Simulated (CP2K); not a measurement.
**UPBE/DZVP-MOLOPT-SR-GTH (core potential) run of CH5BN (SMILES B[N]C)**

What is the vertical ionisation energy of CH5BN at UPBE/DZVP-MOLOPT-SR-GTH (core potential)? 

Program for the calculation: CP2K 2026.2.

1 further run of the same task is left out (set aside as unsound or not needed).

## 1. The molecule

The species is CH5BN (8 atoms), meant as a doublet with charge 0. As SMILES, `B[N]C`. Geometry: relaxed at PBE0-D4/def2-TZVP.

Bond lengths: B1–N2 1.332 Å, N2–C3 1.390 Å, B1–H4 1.210 Å, B1–H5 1.203 Å, C3–H6 1.096 Å, C3–H7 1.096 Å, C3–H8 1.102 Å. Angles: B1–N2–C3 164.6°, N2–B1–H4 118.7°, N2–B1–H5 121.1°, N2–C3–H6 112.2°, N2–C3–H7 112.2°, N2–C3–H8 109.0°, H4–B1–H5 120.3°, H6–C3–H7 109.2°, H6–C3–H8 107.0°, H7–C3–H8 107.0°.

## 2. The energy at UPBE/DZVP-MOLOPT-SR-GTH (core potential)

gas.inp reads:

```
&GLOBAL
   PROJECT_NAME gas
   RUN_TYPE ENERGY
   PRINT_LEVEL MEDIUM
&END GLOBAL

&FORCE_EVAL
   METHOD Quickstep
   &DFT
      BASIS_SET_FILE_NAME BASIS_MOLOPT
      POTENTIAL_FILE_NAME GTH_POTENTIALS
      MULTIPLICITY 2
      UKS T
      &QS
         METHOD GPW
         EPS_DEFAULT 1.0E-10
      &END QS
      &MGRID
         CUTOFF 400
         REL_CUTOFF 50
         NGRIDS 4
      &END MGRID
      &POISSON
         PERIODIC NONE
         POISSON_SOLVER MULTIPOLE
      &END POISSON
      &SCF
         SCF_GUESS ATOMIC
         EPS_SCF 1.0E-05
         MAX_SCF 40
         &OT
            MINIMIZER DIIS
            PRECONDITIONER FULL_ALL
         &END OT
         &OUTER_SCF
            EPS_SCF 1.0E-05
            MAX_SCF 2
         &END OUTER_SCF
      &END SCF
      &XC
         &XC_FUNCTIONAL PBE
         &END XC_FUNCTIONAL
      &END XC
      &PRINT
         &MOMENTS
            PERIODIC F
            REFERENCE COM
            MAX_MOMENT 1
         &END MOMENTS
         &MO_CUBES
            NLUMO 2
            NHOMO -1
            WRITE_CUBE F
         &END MO_CUBES
         &HIRSHFELD OFF
         &END HIRSHFELD
      &END PRINT
   &END DFT
   &SUBSYS
      &CELL
         ABC 9.4 11 10.7
         PERIODIC NONE
      &END CELL
      &COORD
         UNIT bohr
         B     -0.7065686     2.0713288    -1.8235857
         N      0.1105490     0.5208085    -0.0164406
         C      0.6417510    -1.5796221     1.4679393
         H     -1.9044660     1.1948738    -3.5628896
         H     -0.2702308     4.3017726    -1.7415716
         H     -0.1821696    -1.4267432     3.3610669
         H      2.6762301    -1.9241191     1.6351800
         H     -0.1908623    -3.2665806     0.5752326
      &END COORD
      &TOPOLOGY
         &CENTER_COORDINATES
         &END CENTER_COORDINATES
      &END TOPOLOGY
      &KIND B
         BASIS_SET DZVP-MOLOPT-SR-GTH-q3
         POTENTIAL GTH-PBE-q3
      &END KIND
      &KIND N
         BASIS_SET DZVP-MOLOPT-SR-GTH-q5
         POTENTIAL GTH-PBE-q5
      &END KIND
      &KIND C
         BASIS_SET DZVP-MOLOPT-SR-GTH-q4
         POTENTIAL GTH-PBE-q4
      &END KIND
      &KIND H
         BASIS_SET DZVP-MOLOPT-SR-GTH-q1
         POTENTIAL GTH-PBE-q1
      &END KIND
   &END SUBSYS
&END FORCE_EVAL
```

The run is started by

```bash
$ OMP_NUM_THREADS=1 cp2k.psmp gas.inp > gas.out
```

What it wrote:

```text
CP2K| version string:                                       CP2K version 2026.2
[...]
 GLOBAL| Method name                                                        CP2K
[...]
 GLOBAL| Run type                                                         ENERGY
[...]
 DFT| Spin unrestricted (spin-polarized) Kohn-Sham calculation               UKS
 DFT| Multiplicity                                                             2
[...]
 DFT| Charge                                                                   0
[...]
 FUNCTIONAL| PBE:
 QS| Method:                                                                 GPW
[...]
 QS| Density cutoff [a.u.]:                                                200.0
[...]
 QS| Relative density cutoff [a.u.]:                                        25.0
[...]
                             - Atoms:                                          8
[...]
                             - Spherical basis functions:                     64
[...]
 Number of electrons:                                                          9
[...]
     1 OT DIIS     0.15E+00    2.4     0.12112068       -19.1502307317 -1.92E+01
[...]
    28 OT DIIS     0.15E+00    2.6     0.00000881       -21.3721189353 -1.21E-07
  *** SCF run converged in    28 steps ***
[...]
  Overlap energy of the core charge distribution:               0.00000706296612
  Self energy of the core charge distribution:                -51.29743554455258
  Core Hamiltonian energy:                                     16.06101129080386
  Hartree energy:                                              20.96366991123523
  Exchange-correlation energy:                                 -7.09937165571275
  Total energy:                                               -21.37211893526013
[...]
                     Mulliken Population Analysis
 #  Atom  Element  Kind  Atomic population (alpha,beta) Net charge  Spin moment
       1     B        1         1.655341     1.725732    -0.381073    -0.070390
       2     N        2         2.819871     2.014618     0.165511     0.805253
       3     C        3         2.111396     2.116043    -0.227440    -0.004647
       4     H        4         0.507933     0.408828     0.083239     0.099105
       5     H        4         0.498368     0.420448     0.081184     0.077919
       6     H        4         0.461724     0.448809     0.089467     0.012915
       7     H        4         0.461632     0.448905     0.089463     0.012727
       8     H        4         0.483735     0.416617     0.099648     0.067118
 # Total charge and spin        9.000000     8.000000     0.000000     1.000000
[...]
  Dipole moment [Debye]
    X=  0.4131940E+00 Y= -0.1614831E+01 Z=  0.1145455E+01  Total=      2.0224922
[...]
 HOMO - LUMO gap [eV] :    2.715947
 ENERGY| Total FORCE_EVAL ( QS ) energy [hartree]            -21.372118935260126
[...]
```

It took 78 s on 1 thread of Arm Neoverse V2, shared host; peak memory 1.1 GiB.

## 3. The singlet cation

molecule.xyz reads:

```xyz
8

B     -0.373900     1.096100    -0.965000
N      0.058500     0.275600    -0.008700
C      0.339600    -0.835900     0.776800
H     -1.007800     0.632300    -1.885400
H     -0.143000     2.276400    -0.921600
H     -0.096400    -0.755000     1.778600
H      1.416200    -1.018200     0.865300
H     -0.101000    -1.728600     0.304400
```

molecule.inp reads:

```
&GLOBAL
  PROJECT_NAME molecule
  RUN_TYPE ENERGY
  PRINT_LEVEL MEDIUM
&END GLOBAL

&FORCE_EVAL
  METHOD Quickstep
  &DFT
    BASIS_SET_FILE_NAME BASIS_MOLOPT
    POTENTIAL_FILE_NAME GTH_POTENTIALS
    CHARGE 1
    &QS
      METHOD GPW
      EPS_DEFAULT 1.0E-10
    &END QS
    &MGRID
      CUTOFF 400
      REL_CUTOFF 50
      NGRIDS 4
    &END MGRID
    &POISSON
      PERIODIC NONE
      POISSON_SOLVER MULTIPOLE
    &END POISSON
    &SCF
      SCF_GUESS ATOMIC
      EPS_SCF 1.0E-06
      MAX_SCF 40
      &OT
        MINIMIZER DIIS
        PRECONDITIONER FULL_ALL
      &END OT
      &OUTER_SCF
        EPS_SCF 1.0E-06
        MAX_SCF 10
      &END OUTER_SCF
    &END SCF
    &XC
      &XC_FUNCTIONAL PBE
      &END XC_FUNCTIONAL
    &END XC
    &PRINT
      &MOMENTS
        PERIODIC F
        REFERENCE COM
        MAX_MOMENT 1
      &END MOMENTS
      &MO_CUBES
        NLUMO 1
        NHOMO -1
        WRITE_CUBE F
      &END MO_CUBES
      &HIRSHFELD OFF
      &END HIRSHFELD
    &END PRINT
  &END DFT
  &SUBSYS
    &CELL
      ABC 9.4 11 10.7
      PERIODIC NONE
    &END CELL
    &TOPOLOGY
      COORD_FILE_NAME molecule.xyz
      COORD_FILE_FORMAT XYZ
      &CENTER_COORDINATES
      &END CENTER_COORDINATES
    &END TOPOLOGY
    &KIND B
      BASIS_SET DZVP-MOLOPT-SR-GTH-q3
      POTENTIAL GTH-PBE-q3
    &END KIND
    &KIND N
      BASIS_SET DZVP-MOLOPT-SR-GTH-q5
      POTENTIAL GTH-PBE-q5
    &END KIND
    &KIND C
      BASIS_SET DZVP-MOLOPT-SR-GTH-q4
      POTENTIAL GTH-PBE-q4
    &END KIND
    &KIND H
      BASIS_SET DZVP-MOLOPT-SR-GTH-q1
      POTENTIAL GTH-PBE-q1
    &END KIND
  &END SUBSYS
&END FORCE_EVAL
```

The run is started by

```bash
$ OMP_NUM_THREADS=1 cp2k.psmp molecule.inp > molecule.out
```

What it wrote, shortened:

```text
CP2K| version string:                                       CP2K version 2026.2
[...]
 GLOBAL| Method name                                                        CP2K
[...]
 GLOBAL| Run type                                                         ENERGY
[...]
 DFT| Spin restricted Kohn-Sham (RKS) calculation                            RKS
 DFT| Multiplicity                                                             1
[...]
 DFT| Charge                                                                   1
[...]
 FUNCTIONAL| PBE:
 QS| Method:                                                                 GPW
[...]
 QS| Density cutoff [a.u.]:                                                200.0
[...]
 QS| Relative density cutoff [a.u.]:                                        25.0
[...]
                             - Atoms:                                          8
[...]
                             - Spherical basis functions:                     64
[...]
 Number of electrons:                                                         16
[...]
     1 OT DIIS     0.15E+00    1.4     0.26548990       -18.7593773915 -1.88E+01
[...]
     4 OT DIIS     0.15E+00    1.5     0.00000056       -21.0385925807 -7.98E-11
  *** SCF run converged in     4 steps ***
[...]
  Overlap energy of the core charge distribution:               0.00000706296674
  Self energy of the core charge distribution:                -51.29743554455258
  Core Hamiltonian energy:                                     15.54093343002816
  Hartree energy:                                              21.43663681201155
  Exchange-correlation energy:                                 -6.71873434117563
  Total energy:                                               -21.03859258072178
[...]
                     Mulliken Population Analysis
 #  Atom  Element  Kind  Atomic population                           Net charge
       1     B        1          2.979189                              0.020811
       2     N        2          4.646480                              0.353520
       3     C        3          4.089114                             -0.089114
       4     H        4          0.847840                              0.152160
[...]
  Dipole moment [Debye]
    X= -0.3445815E+00 Y= -0.4590860E+00 Z= -0.4532882E+00  Total=      0.7314141
[...]
 HOMO - LUMO gap [eV] :    1.331115
 ENERGY| Total FORCE_EVAL ( QS ) energy [hartree]            -21.038592580721776
[...]
```

Wall time 68 s (1 thread of Arm Neoverse V2, shared host); peak memory 0.88 GiB.

## 4. Results

At UPBE/DZVP-MOLOPT-SR-GTH (core potential):

| quantity | value |
| --- | --- |
| doublet CH5BN: total energy | -21.37212 Eh |
| doublet CH5BN: dipole moment | 2.02 D |
| doublet CH5BN: HOMO energy (highest over α and β) | -5.57 eV |
| doublet CH5BN: LUMO energy (lowest over α and β) | -3.61 eV |
| doublet CH5BN: ⟨S²⟩ | 0.756 |
| singlet cation: total energy | -21.03859 Eh |
| singlet cation: HOMO energy | -13.81 eV |
| singlet cation: LUMO energy | -12.48 eV |
| singlet cation: HOMO–LUMO gap | 1.33 eV |
| vertical ionisation energy (to the singlet cation) | 9.076 eV |

What this shows: Removing an electron at fixed nuclei costs 9.08 eV (876 kJ/mol). Only the singlet of the ionised species was computed; a triplet could lie lower.
